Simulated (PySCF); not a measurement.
Isomers of C6H10 side by side.

PySCF, CAM-B3LYP/def2-SVPD, density fitting, gas phase; each molecule at its own PBE0-D3(BJ)/def2-SVP geometry, one conformer. Singlet excitations by full TDDFT with frozen cores, triplets by Tamm–Dancoff TDDFT and ionisation energies by ΔSCF, from the lowest of the holes tried. 

Torsions of the conformers computed, which needn't be the lowest (atom-mapped SMILES):
- `[CH3:1]/[CH:2]=[CH:3]\[CH:4]=[CH:5]\[CH3:6]`: C2–C3–C4–C5 180°
- `[CH2:1]=[C:2]([CH3:3])[CH:4]1[CH2:5][CH2:6]1`: C1–C2–C4–C5 20°
- `[CH2:1]1[CH2:2][CH:3]1[CH:4]1[CH2:5][CH2:6]1`: C2–C3–C4–C5 109°
- `[CH2:1]=[CH:2]/[CH:3]=[CH:4]\[CH2:5][CH3:6]`: C1–C2–C3–C4 180°, C3–C4–C5–C6 114°
- `[CH2:1]=[CH:2][CH:3]1[CH2:4][CH2:5][CH2:6]1`: C1–C2–C3–C4 -128°

The conformers of `C=C1CCCC1`, `C1C[C@@H]2C[C@@H]2C1` and `C1C[C@H]2C[C@@H]1C2` aren't listed.

Reference: `C#CC(C)(C)C`, with HOMO energy -9.04 eV, LUMO energy 1.28 eV, lowest singlet excitation 6.58 eV, lowest triplet excitation 5.40 eV, mean polarisability 71.9 au and vertical ionisation energy 9.98 eV.

Changes against it:

| molecule | Δ electronic energy (kcal/mol) | Δ HOMO energy (eV) | Δ LUMO energy (eV) | Δ lowest singlet excitation (eV) | Δ lowest triplet excitation (eV) | Δ mean polarisability (au) | Δ vertical ionisation energy (eV) |
| --- | --- | --- | --- | --- | --- | --- | --- |
| C1=CCCCC1 | -35.2 | +0.87 | +0.09 | +0.01 | -1.11 | -2.9 | -0.97 |
| C1C[C@H]2CC[C@@H]12 | -4.6 | -0.01 | +0.25 | +0.98 | +1.98 | -6.1 | -0.16 |
| C=C/C=C\CC | -15.1 | +1.32 | -0.96 | -0.90 | -2.29 | +9.8 | -1.51 |
| C=C1CCCC1 | -30.3 | +0.85 | +0.02 | +0.08 | -1.34 | -1.6 | -0.96 |
| C=CC1CCC1 | -9.2 | +0.45 | +0.02 | +0.61 | -1.10 | +0.4 | -0.57 |
| C=C1CC(C)C1 | -11.2 | +0.72 | +0.05 | +0.26 | -1.20 | +0.4 | -0.83 |
| C1C[C@@H]2C[C@@H]2C1 | -26.7 | +0.08 | +0.20 | +0.89 | +1.94 | -6.4 | -0.23 |
| C1C[C@H]2C[C@@H]1C2 | -18.5 | -0.85 | +0.16 | +1.82 | +2.81 | -6.4 | +0.75 |

Rows whose labels were lost:

```tsv
row	Δ electronic energy (kcal/mol)	Δ HOMO energy (eV)	Δ LUMO energy (eV)	Δ lowest singlet excitation (eV)	Δ lowest triplet excitation (eV)	Δ mean polarisability (au)	Δ vertical ionisation energy (eV)
P	-3.2	+0.42	+0.38	+0.77	+1.83	-3.9	-0.61
Q	-18.7	+1.66	-0.70	-0.95	-2.31	+11.7	-1.88
R	-10.1	+0.79	+0.09	+0.28	-1.14	-0.8	-0.95
```

Which row belongs to which of `C/C=C\C=C\C`, `C=C(C)C1CC1` and `C1CC1C1CC1`?

P = `C1CC1C1CC1`, Q = `C/C=C\C=C\C` and R = `C=C(C)C1CC1`. P and Q are told apart most clearly by the lowest triplet excitation (+1.83 against -2.31 eV); P and R are told apart most clearly by the lowest triplet excitation (+1.83 against -1.14 eV); Q and R are told apart most clearly by the mean polarisability (+11.7 against -0.8 au); P comes close to the labelled row of `C1C[C@H]2CC[C@@H]12` in every column; Q comes close to the labelled row of `C=C/C=C\CC` in every column; R comes close to the labelled row of `C=C1CC(C)C1` in every column.

Which row has the smallest HOMO–LUMO gap and which the largest, and does the HOMO or the LUMO shift more there?

Smallest, counted from the reference: Q, -2.36 eV (HOMO +1.66, LUMO -0.70), the larger shift being that of the HOMO. Largest: `C1C[C@H]2C[C@@H]1C2`, +1.01 eV (HOMO -0.85, LUMO +0.16), the larger shift being that of the HOMO.

Fit a straight line for the change of the vertical ionisation energy against that of the lowest singlet excitation over the labelled rows, and test it on P, Q and R.

Over the 8 labelled rows the slope is 0.835 eV/eV, the intercept -0.95 eV, r = 0.98 and the standard error 0.13 eV. P: predicted -0.31, computed -0.61 eV; Q: predicted -1.75, computed -1.88 eV; R: predicted -0.72, computed -0.95 eV. The mean miss is 0.22 eV, against 0.59 eV for guessing the labelled rows' mean: the line carries over to these rows.

Run times: 12 timed runs behind this (TDDFT CAM-B3LYP/def2-SVPD; inputs of 16 atoms) took 50 s to 3.3 min of wall time each (median 72 s), on one thread of Arm Neoverse V1 or Intel Xeon Platinum 8259CL (where recorded). Some hosts were shared with other jobs, which can slow a run.
